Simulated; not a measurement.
Final energies of BF in kcal/mol relative to the state "singlet", each level at its own relaxed geometry (unnamed code in def2-TZVP; correlated levels with the program's default frozen cores; open shells unrestricted; singlets unrestricted at PBE, unrestricted at r2SCAN, unrestricted at B3LYP (VWN5), unrestricted at PBE0, unrestricted at CCSD(T)). Multiplicity 5 is not shown (unconverged, doubtful, dissociated or too high). A few starts can't show that the lowest structure is among them.

The multiplicity alone is fixed; the levels may sit in different spatial states of the open shells.

CCSD(T) started from a stationary point reached with PBE0/def2-TZVP, and so inherits that basin.

The structure taken as zero, at frozen-core CCSD(T)/def2-TZVP:

```xyz
2

B     -0.3381    -0.2807    -0.4602
F      0.3381     0.2807     0.4602
```
Charge 0, spin multiplicity 1.

| state | ends at CCSD(T) as | PBE | r2SCAN | B3LYP (VWN5) | PBE0 | CCSD(T) |
|---|---|---|---|---|---|---|
| triplet | bonds of the start (C∞v) | 74.7 | 69.6 | 78.8 | 73.8 | 83.1 |
| singlet | bonds of the start (C∞v) | 0.0 | 0.0 | 0.0 | 0.0 | 0.0 |
